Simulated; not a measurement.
Reactions of `CCC(N)F`.

Calculated with an electronic-structure code (gas phase, PBE0-D4/def2-TZVP geometries, no zero-point term in ΔE). CCSD(T)/CBS is the MP2 limit (def2-TZVPP, def2-QZVPP) plus CCSD(T) − MP2 in def2-TZVPP, frozen cores. This one scheme is used for every species. Functionals use def2-TZVPP. Triplets are unrestricted, without spin–orbit coupling. Each species was taken in one conformer, which may not be the lowest.

```csv
reaction,CCSD(T)/CBS(def2) (kJ/mol)
`CCC(N)F` + `CC=N` → `CC(=N)C(N)F` + ethane,-8
`CCC(N)F` → `NCCCF`,?
`CCC(N)F` + CH₄ → propane + `NCF`,?
`CCC(N)F` + `N=CCl` → `CC(=N)Cl` + `CC(N)F`,-38
`CCC(N)F` → `CNC(C)F`,30
`CCC(N)F` + H₂ → `CCCN` + H–F,-51
`CCC(N)F` → `[CH2]` (triplet) + `CC(N)F`,436
```

Question: Fill in the missing values. (Best estimate.)

Answer: The calculation gave: `CCC(N)F` → `NCCCF`: +53.2 kJ/mol; `CCC(N)F` + CH₄ → propane + `NCF`: +28.7 kJ/mol.

Largest T1 diagnostic: 0.012, for `N=CCl`.

Wall-clock times of runs on species here: CCSD(T)/def2-TZVPP single point (16 runs), 0.1 s to 6.7 min each. They ran on 2 to 4 threads of various AMD EPYC, Arm Neoverse and Intel Xeon processors (where recorded). Some shared hosts; development build.
